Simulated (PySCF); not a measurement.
# CH4O2 (methanediol): levels of theory compared

Wanted: a comparison of 3 runs (B2PLYP/def2-TZVP, wB97M-V/def2-TZVP, SCS-MP2/def2-TZVP) of CH4O2 (methanediol). Input form: a Python script.

Program for the calculation: PySCF 2.14.0.

5 further runs of the same task are left out: 5 set aside as unsound or not needed.

### Step 1. The molecule

The species is CH4O2 (7 atoms), meant as a singlet with charge 0. As SMILES, `OCO`. The coordinates come from a PBE0-D4/def2-TZVP relaxation. This is a higher conformer, about 15 kJ/mol above the lowest found by a separate search.

Bond lengths: O1–C2 1.397 Å, C2–O3 1.397 Å, O1–H4 0.960 Å, C2–H5 1.100 Å, C2–H6 1.090 Å, O3–H7 0.960 Å. Angles: O1–C2–O3 114.1°, O1–C2–H5 110.6°, O1–C2–H6 106.0°, O3–C2–H5 110.6°, O3–C2–H6 106.0°, C2–O1–H4 109.5°, C2–O3–H7 109.5°, H5–C2–H6 109.4°.

### Step 2. The energy at B2PLYP/def2-TZVP (run 1)

The input, run.py:

```python
# OCO
from pyscf import gto, dft, mp

mol = gto.M(
    atom='''
O     -2.229253    -0.836166    -0.215504
C     -0.107393     0.496544     0.616070
O      2.122843    -0.916234     0.606829
H     -2.211131    -0.933808    -2.027790
H      0.131808     2.246166    -0.479216
H     -0.471241     0.967596     2.587186
H      2.764386    -1.024080    -1.087575
''',
    max_memory=1860,
    verbose=3,
    unit='bohr',
    basis='def2-tzvp',
)

mf = dft.RKS(mol)
mf.xc = '0.53*HF + 0.47*B88, 0.73*LYP'
mf.grids.level = 5
mf.conv_tol = 1e-10
mf.kernel()
if not mf.converged:
    mf = mf.newton().run(mf.mo_coeff, mf.mo_occ)

pt = mp.MP2(mf, frozen=3).run()
e_final = mf.e_tot + 0.27 * pt.e_corr
print('PT2 part  %.8f' % (0.27 * pt.e_corr))
print('E(%s) = %.9f' % ('B2PLYP', e_final))
```

Command:

```
OMP_NUM_THREADS=1 python run.py
```

The log of the run:

```text
converged SCF energy = -190.681236354776
E(RMP2) = -191.456006243733  E_corr = -0.774769888957565
E(SCS-RMP2) = -191.442581825863  E_corr = -0.761345471087368
PT2 part  -0.20918787
E(B2PLYP) = -190.890424225
```

It took 18 s on 1 thread of Arm Neoverse V2, shared host; peak memory 0.62 GiB.

### Step 3. A single-point energy at wB97M-V/def2-TZVP (run 2)

The input, job.py:

```python
from pyscf import gto, dft

system = gto.M(
    atom='''
O       -1.179670      -0.442480      -0.114040
C       -0.056830       0.262760       0.326010
O        1.123360      -0.484850       0.321120
H       -1.170080      -0.494150      -1.073060
H        0.069750       1.188620      -0.253590
H       -0.249370       0.512030       1.369080
H        1.462850      -0.541920      -0.575520
''',
    charge=0,
    verbose=3,
    spin=0,
    basis='def2-tzvp',
    max_memory=1860,
)

mf = dft.RKS(system)
mf.xc = 'wb97m-v'
mf.conv_tol = 1e-10
mf.grids.level = 5
mf.nlcgrids.level = 1
mf.kernel()
if not mf.converged:
    mf = mf.newton().run(mf.mo_coeff, mf.mo_occ)

etot = mf.e_tot
print('E = %.10f Eh' % etot)
```

Command:

```
OMP_NUM_THREADS=1 python job.py
```

The log of the run:

```text
converged SCF energy = -190.958729294465
E = -190.9587292945 Eh
```

Wall time 73 s (1 thread of Arm Neoverse V2, shared host); peak memory 0.69 GiB.

### Step 4. A single-point energy at SCS-MP2/def2-TZVP (run 3)

The input, input.py:

```python
# OCO
from pyscf import gto, scf, mp

mol = gto.M(
    atom='''
O       -1.179670      -0.442480      -0.114040
C       -0.056830       0.262760       0.326010
O        1.123360      -0.484850       0.321120
H       -1.170080      -0.494150      -1.073060
H        0.069750       1.188620      -0.253590
H       -0.249370       0.512030       1.369080
H        1.462850      -0.541920      -0.575520
''',
    verbose=3,
    max_memory=1860,
    charge=0,
    basis='def2-tzvp',
)

calc0 = scf.RHF(mol)
calc0.conv_tol = 1e-10
calc0.kernel()
if not calc0.converged:
    calc0 = calc0.newton().run(calc0.mo_coeff, calc0.mo_occ)

pt = mp.MP2(calc0, frozen=3).run()
e_final = calc0.e_tot + 1.2 * pt.e_corr_os + pt.e_corr_ss / 3
print('Final energy', e_final)
```

Command:

```
OMP_NUM_THREADS=1 python input.py
```

The log of the run:

```text
converged SCF energy = -189.989793393273
E(RMP2) = -190.636061976936  E_corr = -0.646268583662327
E(SCS-RMP2) = -190.626383730435  E_corr = -0.636590337161711
Final energy -190.62638373043492
```

Run time: 3.3 s. Hardware: 1 thread of Arm Neoverse V2, shared host; peak memory 0.36 GiB.

### Step 5. Overview of the runs

```
run              level  frozen core orbitals  nlc grid  energy (Eh)  dipole moment (D) of the reference  HOMO energy (eV)  LUMO energy (eV)  wall time
  1   B2PLYP/def2-TZVP                     3         –  -190.890424                                2.89            -10.19              1.43       18 s
  2  wB97M-V/def2-TZVP                     –         1  -190.958729                                2.82            -11.01              2.03       73 s
  3  SCS-MP2/def2-TZVP                     3         –  -190.626384                                2.98            -12.80              3.20      3.3 s
```

### Step 6. Summary of results

| quantity | value |
| --- | --- |
| run 3: total energy | -190.62638 Eh |
| run 3: dipole moment (Hartree–Fock density) | 2.98 D |
| run 3: HOMO energy (Hartree–Fock orbitals) | -12.80 eV |
| run 3: LUMO energy (Hartree–Fock orbitals) | 3.20 eV |
| run 3: HOMO–LUMO gap (Hartree–Fock orbitals) | 16.00 eV |
| run 3: correlation energy (3 core orbitals frozen) | -636.6 mEh |

In words: Totals of different functionals can't be ranked against each other. All runs together took 95 s, the longest 73 s.
